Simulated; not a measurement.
System: C$_{3}$H$_{2}$F$_{3}$, net charge 0, doublet state. It need not be the lowest isomer of its formula. SMILES: F/C=C/[C](F)F
Structure (B3LYP-D3(BJ)/def2-TZVP minimum search):
```xyz
8

F      2.6351     0.2689     0.1448
C      1.4143    -0.2910     0.2132
C      0.3158     0.4721    -0.1195
C     -0.9717     0.0287    -0.0932
F     -2.0194     0.7677    -0.4139
F     -1.3311    -1.1963     0.2567
H      1.4193    -1.3207     0.5339
H      0.4679     1.4985    -0.4256
```
Charge 0, spin multiplicity 2.
Markedly spin-contaminated UHF reference, which strains HF, MP2 and, less, CCSD(T): F/C=C/[C](F)F.

Wanted: enthalpy of formation at 298 K (from the atomisation energy, B3LYP-D3(BJ)/def2-TZVP harmonic zero-point and thermal terms from the program, and the atoms' enthalpies of formation in the G2/97 table; no spin-orbit terms, and no core term in the frozen-core levels), in eV. Valence correlation only, unless marked. UHF or UKS for open shells. Spin-orbit coupling is left out. No relativistic terms. The coupled-cluster limit lacks core correlation, which all-electron functionals hold. CBS marks a two-point X^-3 extrapolation of the correlation energy; Hartree-Fock from the larger set.

| level | program | enthalpy of formation at 298 K (eV) |
|---|---|---|
| SVWN5/def2-TZVPD | unnamed code | -11.56 |

Question: Predict the CCSD(T)/CBS(cc-pVTZ,cc-pVQZ) result.

Answer: -4.06 eV
